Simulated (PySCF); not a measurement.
Compound: maleimide, C4H3NO2.
Geometry (PBE0-D3(BJ)/def2-SVP, Å), atoms numbered from 1 in this order:
```
atom  x, y, z in Å
O1     2.335    0.514    0.053
C2     1.160    0.265    0.040
C3     0.004    1.221    0.074
C4    -1.135    0.521    0.043
C5    -0.803   -0.941   -0.013
O6    -1.557   -1.876   -0.052
N7     0.585   -0.999   -0.011
H8     0.151    2.299    0.117
H9    -2.165    0.876    0.054
H10    1.116   -1.861   -0.043
```

Theory: core-valence-separated Tamm–Dancoff BHandHLYP/aug-pcX-1 (pcseg-1 on H) in PySCF, non-relativistic, gas phase, PBE0-D3(BJ)/def2-SVP geometry. The energies are unshifted.

The lowest roots of each edge with f over 0.003 (five at most, numbered afresh; weaker and dark ones are left out), with transition dipoles (au) in the frame of the coordinates:

```csv
root,edge,E (eV),μx,μy,μz
1,C,281.96,0.0003,0.0044,-0.1115
2,C,281.96,-0.0001,-0.0018,0.0463
3,C,284.40,-0.0004,-0.0054,0.1390
4,C,286.93,-0.0377,-0.0224,-0.0010
5,C,286.95,-0.0291,0.0482,0.0018
6,N,401.14,0.0243,-0.0395,-0.0015
7,N,401.21,0.0002,0.0024,-0.0592
8,N,402.74,-0.0134,0.0218,0.0008
9,N,403.43,0.0000,-0.0007,0.0176
10,O,528.51,0.0001,0.0012,-0.0303
11,O,528.51,-0.0002,-0.0029,0.0750
12,O,534.15,0.0000,0.0006,-0.0157
13,O,534.15,0.0001,0.0009,-0.0223
14,O,534.64,0.0085,-0.0201,-0.0008
```

**Question.** What are the oscillator strengths?

**Answer.** f = (2/3) ΔE |μ|², with ΔE in hartree (27.2114 eV):

```tsv
root	ΔE (Eh)	|μ|² (au)	f	core hole on
1	10.3617	0.012452	0.086	C3/C4
2	10.3618	0.002147	0.015	C3/C4
3	10.4514	0.019350	0.135	C2/C5
4	10.5444	0.001924	0.014	C3/C4
5	10.5454	0.003173	0.022	C3/C4
6	14.7418	0.002153	0.021	N7
7	14.7443	0.003510	0.035	N7
8	14.8005	0.000655	0.006	N7
9	14.8258	0.000310	0.003	N7
10	19.4223	0.000920	0.012	O1/O6
11	19.4223	0.005633	0.073	O1/O6
12	19.6295	0.000247	0.003	O1/O6
13	19.6295	0.000498	0.007	O1/O6
14	19.6477	0.000477	0.006	O1/O6
```

**Question.** What is the unit vector of the normal of the molecular plane, and which share of each root's |μ|² lies along it?

**Answer.** (0.00, 0.04, -1.00), up to sign.

```tsv
root	core hole on	share along it	final orbital under reflection in the plane
1	C3/C4	1.00	odd
2	C3/C4	1.00	odd
3	C2/C5	1.00	odd
4	C3/C4	0.00	even
5	C3/C4	0.00	even
6	N7	0.00	even
7	N7	1.00	odd
8	N7	0.00	even
9	N7	1.00	odd
10	O1/O6	1.00	odd
11	O1/O6	1.00	odd
12	O1/O6	1.00	odd
13	O1/O6	1.00	odd
14	O1/O6	0.00	even
```

The 1s orbitals of atoms in the plane are even under the reflection, so light polarised along the normal reaches odd orbitals alone (the out-of-plane π set) and light polarised in the plane even ones.

**Question.** For fixed molecules, how does the intensity of root 1 change when the electric field is turned 60° away from the normal of the molecular plane?

**Answer.** Intensity goes as (E·μ)², and μ lies along that direction, so it falls to cos²60° = 0.25 of its maximum; it vanishes at 90°.

**Question.** Molecules are fixed in this frame and the field points along y. What effective strengths 3 f cos²θ do the roots have (θ between field and μ)?

**Answer.** root 1 (C3/C4): 0.000, root 2 (C3/C4): 0.000, root 3 (C2/C5): 0.001, root 4 (C3/C4): 0.011, root 5 (C3/C4): 0.049, root 6 (N7): 0.046, root 7 (N7): 0.000, root 8 (N7): 0.014, root 9 (N7): 0.000, root 10 (O1/O6): 0.000, root 11 (O1/O6): 0.000, root 12 (O1/O6): 0.000, root 13 (O1/O6): 0.000, root 14 (O1/O6): 0.016. Averaged over all orientations cos²θ is 1/3, which gives f back. For degenerate partners only the sum has meaning, as the program may mix them freely.

The PySCF run behind this (10 atoms in its input) took 20 s (wall time) on one thread (processor not recorded).
